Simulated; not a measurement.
**Molecular dynamics of CH5ClMg**

Input file:

```yaml
crystal:
  periodic: [false, false, false]
  atoms:
    - { symbol: Mg, position_ang: [-0.917056, -0.008727, -0.756784] }
    - { symbol: H, position_ang: [0.007399, -1.655684, -0.084346] }
    - { symbol: Cl, position_ang: [-2.613667, 0.287855, -2.139778] }
    - { symbol: H, position_ang: [0.570158, -1.149788, 0.409691] }
    - { symbol: C, position_ang: [0.816525, 0.465129, 0.698568] }
    - { symbol: H, position_ang: [1.277845, 1.365121, 1.12691] }
    - { symbol: H, position_ang: [-0.190629, 0.307938, 1.124437] }
    - { symbol: H, position_ang: [1.049427, 0.388057, -0.378599] }
basis:
  gaussian: { orbitals: def2-SVP }
hamiltonian:
  xc: pbe0
  dispersion: d4
md:
  timestep: 0.5
  n_steps: 200
  ensemble: nve
  temperature: 300.0
  initial_velocities: maxwell_boltzmann
  seed: 5738
```

Command:

```bash
$ dft run input.yaml --threads 2 --pin off --max-ram 3072MiB --backend cpu --events-out ev --progress --plain --runs-dir out
```

It starts at the highest image of a converged band. Of that band: Neighbouring images differ by up to 1.3 eV, so the band resolves the path poorly. A vibrational analysis at the climbing image gives one clearly imaginary mode, 885i cm⁻¹: a first-order saddle point.

Output, in part (step lines, the closing report, with atoms numbered from 0):

```
md step     0: t =     0.00 fs  T =   300.0 K  F+E_penalty+E_count = -19069.68910204 eV  E_kin = 0.232668 eV  conserved = -19069.45643405 eV  (25 SCF iters)
[... lines left out ...]
Total energy: -19070.42544896 eV, -700.8252088505 hartree
Atom 0 at    -0.856893     0.397521    -0.655431 Å, force    -0.103656    -1.066705    -0.796993 eV/Å
Atom 1 at    -1.535588    -6.648190    -1.365818 Å, force     0.954569     0.823151     0.112867 eV/Å
Atom 2 at    -2.546728     0.175259    -2.104931 Å, force     0.198431     0.092597     0.248215 eV/Å
Atom 3 at    -0.931080    -6.127630    -1.294699 Å, force    -0.954347    -0.822619    -0.112756 eV/Å
Atom 4 at     0.763472     0.728609     0.612470 Å, force    -4.206497     0.278816    -1.347088 eV/Å
Atom 5 at    -0.037266     1.528445     0.590407 Å, force     0.644896     1.025062     0.798374 eV/Å
Atom 6 at     0.524996     0.333496     1.584039 Å, force     1.468636    -0.441534     0.802177 eV/Å
Atom 7 at     1.520497     1.194337     0.040738 Å, force     1.997968     0.111232     0.295204 eV/Å
Dipole moment:     0.218184     0.190874     0.349262 e Å
```

The steps, from the saved trajectory:

```csv
time (fs),T (K),potential energy less start (eV),conserved less start (meV/atom)
0.0,300,0.000,0.00
3.0,144,0.123,0.23
6.0,241,0.046,0.02
9.0,185,0.091,0.23
12.0,395,-0.073,0.06
15.0,611,-0.239,0.26
18.0,1375,-0.833,0.09
21.0,2178,-1.459,-0.32
24.0,1881,-1.225,0.05
27.0,1604,-1.011,0.14
30.0,1825,-1.182,0.10
33.0,2409,-1.639,-0.37
36.0,2054,-1.360,0.03
39.0,1803,-1.166,-0.05
42.0,1201,-0.697,0.26
45.0,1258,-0.746,-0.30
48.0,1312,-0.783,0.20
51.0,2194,-1.472,-0.43
54.0,1895,-1.235,0.31
57.0,1998,-1.317,-0.10
60.0,2036,-1.346,0.00
63.0,2379,-1.613,-0.12
66.0,2092,-1.390,-0.06
69.0,1112,-0.628,0.24
72.0,817,-0.400,0.12
75.0,1220,-0.712,0.12
78.0,1947,-1.280,-0.33
81.0,1770,-1.138,0.24
84.0,2280,-1.537,-0.12
87.0,2062,-1.366,0.06
90.0,1996,-1.318,-0.33
93.0,1824,-1.181,0.14
96.0,2071,-1.376,-0.25
99.0,1418,-0.865,0.24
```

All steps were run. The conserved energy stayed within 0.55 meV per atom of its start (net change 0.083 meV per atom), so the integration is sound. The system heated up, since it started high on the potential surface and ran downhill. A run of 0.1 ps of so small a system gives no equilibrium averages. The orbitals stay closed-shell, which can raise the energy where a bond breaks towards radicals; this wasn't checked here.

The step under study would form Mg1–C5, H2–H4 and break Mg1–H2, H4–C5. These pairs go: Mg1–C5 2.31 → 2.08 Å, H2–H4 0.90 → 0.80 Å, Mg1–H2 2.00 → 7.11 Å, H4–C5 1.66 → 7.32 Å. In the last frame they stand as after the step (other bonds may differ from the relaxed reactants and products). Also parted: Mg1–H7 2.04 → 2.63 Å, Mg1–H8 2.04 → 2.60 Å. Also joined: Mg1–H6 3.20 → 1.87 Å. It ends as CH3ClMg + H2. Pairs count as bonded within 1.25 times the sum of covalent radii (0.12 Å more for H–H).

Last frame:

```xyz
8
Properties=species:S:1:pos:R:3
Mg -0.857 0.398 -0.655
H -1.536 -6.648 -1.366
Cl -2.547 0.175 -2.105
H -0.931 -6.128 -1.295
C 0.763 0.729 0.613
H -0.037 1.528 0.590
H 0.525 0.334 1.584
H 1.520 1.194 0.041
```

Run time: 3.9 min on 2 threads of Arm Neoverse V2, with other jobs on the host, peak memory 0.13 GiB.
